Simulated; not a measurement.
**Nudged elastic band run: CH$_{7}$BO**

input.yaml

```yaml
crystal:
  periodic: [false, false, false]
  atoms:
    - { symbol: B, position_ang: [0.047905, -0.137299, 0.26899] }
    - { symbol: C, position_ang: [-0.069916, 0.215783, 1.837706] }
    - { symbol: H, position_ang: [-1.076808, 0.037528, 2.281302] }
    - { symbol: H, position_ang: [0.681176, -0.290735, 2.487207] }
    - { symbol: H, position_ang: [0.119781, 1.306077, 1.958484] }
    - { symbol: H, position_ang: [1.174576, -0.092, -0.221111] }
    - { symbol: H, position_ang: [-0.84917, 0.285009, -0.458188] }
    - { symbol: O, position_ang: [-0.261949, -1.872183, 0.151923] }
    - { symbol: H, position_ang: [-1.133285, -2.017532, 0.573434] }
    - { symbol: H, position_ang: [0.37679, -2.301047, 0.756953] }
basis:
  gaussian: { orbitals: def2-SVP }
hamiltonian:
  xc: revpbe
neb:
  order_check: false
  images: 7
  f_tol: 0.03
  max_iterations: 60
  final_atoms:
    - { symbol: B, position_ang: [-0.00817434, -0.87339186, -1.70514887] }
    - { symbol: C, position_ang: [0.01116498, -0.00714223, 3.27083157] }
    - { symbol: H, position_ang: [-1.00870488, -0.31246464, 3.57546157] }
    - { symbol: H, position_ang: [0.74300445, -0.39576488, 4.00449318] }
    - { symbol: H, position_ang: [0.07063956, 1.09781896, 3.24300598] }
    - { symbol: H, position_ang: [1.11827842, -0.85889527, -2.16566764] }
    - { symbol: H, position_ang: [-0.99218221, -0.54677124, -2.35353147] }
    - { symbol: O, position_ang: [-0.12312829, -1.27999078, -0.40979416] }
    - { symbol: H, position_ang: [-1.04493025, -1.27437593, -0.09190598] }
    - { symbol: H, position_ang: [0.24313257, -0.41542114, 2.26895582] }
  initial_path:
    images:
      - { positions_ang: [[0.047905, -0.137299, 0.26899], [-0.069916, 0.215783, 1.837706], [-1.076808, 0.037528, 2.281302], [0.681176, -0.290735, 2.487207], [0.119781, 1.306077, 1.958484], [1.174576, -0.092, -0.221111], [-0.84917, 0.285009, -0.458188], [-0.261949, -1.872183, 0.151923], [-1.133285, -2.017532, 0.573434], [0.37679, -2.301047, 0.756953]] }
      - { positions_ang: [[0.04913793, -0.12154275, 0.1948988], [-0.04987505, 0.17654182, 1.85768243], [-1.06145296, -0.01174657, 2.28136465], [0.69115876, -0.38633571, 2.45408496], [0.1650229, 1.25081414, 2.02516451], [1.15439479, -0.11425785, -0.31428536], [-0.87742439, 0.2015725, -0.50561143], [-0.26727089, -1.81019766, 0.26692173], [-1.0264178, -2.06297926, 0.4043759], [0.23182671, -1.98826765, 0.97210381]] }
      - { positions_ang: [[0.05037086, -0.1057865, 0.12080759], [-0.02983409, 0.13730064, 1.87765886], [-1.04609792, -0.06102114, 2.2814273], [0.70114152, -0.48193643, 2.42096291], [0.2102648, 1.19555127, 2.09184503], [1.13421358, -0.13651571, -0.40745971], [-0.90567878, 0.11813599, -0.55303485], [-0.27259278, -1.74821231, 0.38192045], [-0.9195506, -2.10842651, 0.2353178], [0.08686342, -1.67548831, 1.18725461]] }
      - { positions_ang: [[0.05160379, -0.09003026, 0.04671639], [-0.00979314, 0.09805946, 1.89763529], [-1.03074289, -0.1102957, 2.28148996], [0.71112428, -0.57753714, 2.38784087], [0.25550669, 1.14028841, 2.15852554], [1.11403238, -0.15877356, -0.50063407], [-0.93393317, 0.03469949, -0.60045828], [-0.27791467, -1.68622697, 0.49691918], [-0.8126834, -2.15387377, 0.06625971], [-0.05809987, -1.36270896, 1.40240542]] }
      - { positions_ang: [[0.05283673, -0.07427401, -0.02737482], [0.01024782, 0.05881828, 1.91761172], [-1.01538785, -0.15957027, 2.28155261], [0.72110704, -0.67313785, 2.35471882], [0.30074859, 1.08502555, 2.22520606], [1.09385117, -0.18103142, -0.59380843], [-0.96218756, -0.04873702, -0.64788171], [-0.28323656, -1.62424163, 0.6119179], [-0.70581621, -2.19932102, -0.10279839], [-0.20306317, -1.04992961, 1.61755623]] }
      - { positions_ang: [[0.03758396, -0.27405347, -0.44681833], [0.01047711, 0.04232815, 2.25591668], [-1.01371711, -0.19779386, 2.60502985], [0.72658139, -0.60379461, 2.76716241], [0.24322133, 1.0882239, 2.47965604], [1.09995798, -0.35049738, -0.98677323], [-0.96968623, -0.17324557, -1.07429415], [-0.24320949, -1.53817891, 0.35648989], [-0.79059472, -1.96808475, -0.10007529], [-0.09151423, -0.89130249, 1.78040612]] }
      - { positions_ang: [[0.02233119, -0.47383293, -0.86626184], [0.0107064, 0.02583802, 2.59422164], [-1.01204636, -0.23601746, 2.92850709], [0.73205575, -0.53445136, 3.179606], [0.18569407, 1.09142226, 2.73410602], [1.1060648, -0.51996334, -1.37973803], [-0.97718489, -0.29775413, -1.50070659], [-0.20318243, -1.4521162, 0.10106187], [-0.87537323, -1.73684848, -0.09735219], [0.0200347, -0.73267537, 1.94325602]] }
      - { positions_ang: [[0.00707842, -0.6736124, -1.28570535], [0.01093569, 0.0093479, 2.9325266], [-1.01037562, -0.27424105, 3.25198433], [0.7375301, -0.46510812, 3.59204959], [0.12816682, 1.09462061, 2.988556], [1.11217161, -0.6894293, -1.77270283], [-0.98468355, -0.42226268, -1.92711903], [-0.16315536, -1.36605349, -0.15436614], [-0.96015174, -1.50561221, -0.09462908], [0.13158364, -0.57404826, 2.10610592]] }
      - { positions_ang: [[-0.00817434, -0.87339186, -1.70514887], [0.01116498, -0.00714223, 3.27083157], [-1.00870488, -0.31246464, 3.57546157], [0.74300445, -0.39576488, 4.00449318], [0.07063956, 1.09781896, 3.24300598], [1.11827842, -0.85889527, -2.16566764], [-0.99218221, -0.54677124, -2.35353147], [-0.12312829, -1.27999078, -0.40979416], [-1.04493025, -1.27437593, -0.09190598], [0.24313257, -0.41542114, 2.26895582]] }
```

Launched with:

```bash
$ dft run input.yaml --threads 1 --pin off --max-ram 2048MiB --backend cpu --events-out ev --progress --plain --runs-dir out
```

Output, in part (warnings, iteration lines, the closing report on the highest movable image, with atoms numbered from 0):

```
NEB end point (image 0): max|allowed force component| = 1.123e-2 eV/Å (the criterion of neb.relax_end_points is 1.000e-2)
NEB end point (image 8): max|allowed force component| = 1.161e-2 eV/Å (the criterion of neb.relax_end_points is 1.000e-2)
NEB iter   1: max|band force component| = 2.190e1 eV/Å  barrier→ = 4.1487 eV  barrier← = 5.3127 eV  Δτ_max = 0.1959 Å  (225 SCF iters)
NEB iter   2: max|band force component| = 2.667e0 eV/Å  barrier→ = 2.6801 eV  barrier← = 3.8441 eV  Δτ_max = 0.1997 Å  (231 SCF iters)
NEB iter   3: max|band force component| = 1.830e0 eV/Å  barrier→ = 2.3762 eV  barrier← = 3.5403 eV  Δτ_max = 0.1952 Å  (209 SCF iters)
NEB iter   4: max|band force component| = 2.577e0 eV/Å  barrier→ = 1.6679 eV  barrier← = 2.8319 eV  Δτ_max = 0.1035 Å  (209 SCF iters)
NEB iter   5: max|band force component| = 3.022e0 eV/Å  barrier→ = 1.6413 eV  barrier← = 2.8054 eV  Δτ_max = 0.0509 Å  (197 SCF iters)
NEB iter   6: max|band force component| = 2.462e0 eV/Å  barrier→ = 1.5481 eV  barrier← = 2.7121 eV  Δτ_max = 0.1067 Å  (190 SCF iters)
NEB iter   7: max|band force component| = 1.930e0 eV/Å  barrier→ = 1.5591 eV  barrier← = 2.7232 eV  Δτ_max = 0.1071 Å  (189 SCF iters)
NEB iter   8: max|band force component| = 2.693e0 eV/Å  barrier→ = 1.2283 eV  barrier← = 2.3923 eV  Δτ_max = 0.0500 Å  (198 SCF iters)
NEB iter   9: max|band force component| = 2.629e0 eV/Å  barrier→ = 0.9577 eV  barrier← = 2.1218 eV  Δτ_max = 0.0998 Å  (188 SCF iters)
NEB iter  10: max|band force component| = 1.702e0 eV/Å  barrier→ = 0.5508 eV  barrier← = 1.7148 eV  Δτ_max = 0.2000 Å  (191 SCF iters)
NEB iter  11: max|band force component| = 3.388e0 eV/Å  barrier→ = 0.7376 eV  barrier← = 1.9017 eV  Δτ_max = 0.1013 Å  (210 SCF iters)
NEB iter  12: max|band force component| = 1.204e0 eV/Å  barrier→ = 0.7057 eV  barrier← = 1.8698 eV  Δτ_max = 0.2000 Å  (192 SCF iters)
NEB iter  13: max|band force component| = 9.837e-1 eV/Å  barrier→ = 0.5032 eV  barrier← = 1.6673 eV  CI = image 2  Δτ_max = 0.1994 Å  (198 SCF iters)
NEB iter  14: max|band force component| = 1.370e0 eV/Å  barrier→ = 0.6991 eV  barrier← = 1.8631 eV  CI = image 2  Δτ_max = 0.1006 Å  (198 SCF iters)
NEB iter  15: max|band force component| = 1.211e0 eV/Å  barrier→ = 0.7983 eV  barrier← = 1.9624 eV  CI = image 2  Δτ_max = 0.1969 Å  (183 SCF iters)
NEB iter  16: max|band force component| = 3.001e0 eV/Å  barrier→ = 0.9791 eV  barrier← = 2.1432 eV  CI = image 2  Δτ_max = 0.0991 Å  (204 SCF iters)
NEB iter  17: max|band force component| = 1.752e0 eV/Å  barrier→ = 0.9437 eV  barrier← = 2.1078 eV  CI = image 2  Δτ_max = 0.1470 Å  (191 SCF iters)
NEB iter  18: max|band force component| = 3.183e-1 eV/Å  barrier→ = 0.9318 eV  barrier← = 2.0958 eV  CI = image 2  Δτ_max = 0.2000 Å  (202 SCF iters)
NEB iter  19: max|band force component| = 1.686e0 eV/Å  barrier→ = 0.9224 eV  barrier← = 2.0864 eV  CI = image 2  Δτ_max = 0.1059 Å  (197 SCF iters)
NEB iter  20: max|band force component| = 8.033e-1 eV/Å  barrier→ = 0.9211 eV  barrier← = 2.0852 eV  CI = image 2  Δτ_max = 0.2000 Å  (194 SCF iters)
NEB iter  21: max|band force component| = 1.645e0 eV/Å  barrier→ = 0.9201 eV  barrier← = 2.0842 eV  CI = image 2  Δτ_max = 0.0982 Å  (193 SCF iters)
NEB iter  22: max|band force component| = 2.391e-1 eV/Å  barrier→ = 0.9194 eV  barrier← = 2.0835 eV  CI = image 2  Δτ_max = 0.0745 Å  (194 SCF iters)
NEB iter  23: max|band force component| = 1.096e-1 eV/Å  barrier→ = 0.9189 eV  barrier← = 2.0830 eV  CI = image 2  Δτ_max = 0.1972 Å  (196 SCF iters)
NEB iter  24: max|band force component| = 2.734e0 eV/Å  barrier→ = 0.9187 eV  barrier← = 2.0827 eV  CI = image 2  Δτ_max = 0.1016 Å  (201 SCF iters)
NEB iter  25: max|band force component| = 1.435e0 eV/Å  barrier→ = 0.9185 eV  barrier← = 2.0826 eV  CI = image 2  Δτ_max = 0.1474 Å  (187 SCF iters)
NEB iter  26: max|band force component| = 2.314e-1 eV/Å  barrier→ = 0.9185 eV  barrier← = 2.0826 eV  CI = image 2  Δτ_max = 0.1985 Å  (192 SCF iters)
NEB iter  27: max|band force component| = 2.054e0 eV/Å  barrier→ = 0.9185 eV  barrier← = 2.0826 eV  CI = image 2  Δτ_max = 0.1009 Å  (184 SCF iters)
NEB iter  28: max|band force component| = 6.322e-1 eV/Å  barrier→ = 0.9185 eV  barrier← = 2.0825 eV  CI = image 2  Δτ_max = 0.1191 Å  (175 SCF iters)
NEB iter  29: max|band force component| = 2.408e-1 eV/Å  barrier→ = 0.9185 eV  barrier← = 2.0825 eV  CI = image 2  Δτ_max = 0.0473 Å  (178 SCF iters)
NEB iter  30: max|band force component| = 9.874e-2 eV/Å  barrier→ = 0.9185 eV  barrier← = 2.0825 eV  CI = image 2  Δτ_max = 0.0260 Å  (174 SCF iters)
NEB iter  31: max|band force component| = 2.660e-2 eV/Å  barrier→ = 0.9185 eV  barrier← = 2.0825 eV  CI = image 2  Δτ_max = 0.0000 Å  (345 SCF iters)
Total energy: -3869.18035248 eV, -142.1897553292 hartree
Atom 0 at     0.053411    -0.350727     0.147581 Å, force     0.000211     0.000058     0.000285 eV/Å
Atom 1 at    -0.013772    -0.000046     1.909633 Å, force     0.000405    -0.000106    -0.000223 eV/Å
Atom 2 at    -0.968399    -0.076600     2.472324 Å, force    -0.000014    -0.000076     0.000062 eV/Å
Atom 3 at     0.833413    -0.308629     2.556114 Å, force    -0.000021     0.000053    -0.000069 eV/Å
Atom 4 at     0.131223     1.077734     1.690652 Å, force    -0.000181    -0.000033    -0.000024 eV/Å
Atom 5 at     1.173864    -0.059157    -0.229291 Å, force    -0.000016     0.000036    -0.000032 eV/Å
Atom 6 at    -0.914501     0.187481    -0.369851 Å, force    -0.000026    -0.000005    -0.000003 eV/Å
Atom 7 at    -0.106035    -1.946601     0.216985 Å, force    -0.000129    -0.000172     0.000016 eV/Å
Atom 8 at    -1.026614    -2.163691    -0.021668 Å, force     0.000123    -0.000006    -0.000099 eV/Å
Atom 9 at    -0.153490    -1.226162     1.264220 Å, force    -0.000351     0.000251     0.000086 eV/Å
Dipole moment:    -0.332177    -0.083888     0.312545 e Å
```

The run converged. Neighbouring images differ by up to 1.6 eV, so the band resolves the path poorly. A vibrational analysis at the climbing image gives one clearly imaginary mode, 1179i cm⁻¹: a first-order saddle point. The orbitals stay closed-shell, which can raise the energy where a bond breaks towards radicals; this wasn't checked here.

Final band (atoms are numbered from 1 in the order of the input):

```tsv
image	path coordinate (Å)	energy (kJ/mol)	B1–C2 (Å)	O8–H10 (Å)	C2–H10 (Å)
0	0.00	0.0	1.61	0.98	2.78
1	1.06	2.9	1.61	0.98	2.46
2	2.12	88.6	1.80	1.27	1.39
3	3.10	-66.0	2.56	2.05	1.11
4	4.09	-103.6	3.21	2.61	1.11
5	5.07	-109.8	3.85	3.03	1.11
6	6.06	-111.0	4.32	2.96	1.11
7	7.04	-111.8	4.73	2.89	1.11
8	8.03	-112.3	5.05	2.84	1.11
```

The run took 3.2 min on 1 thread of Intel(R) Xeon(R) 6975P-C (Granite Rapids) (shared host), peak memory 0.17 GiB.
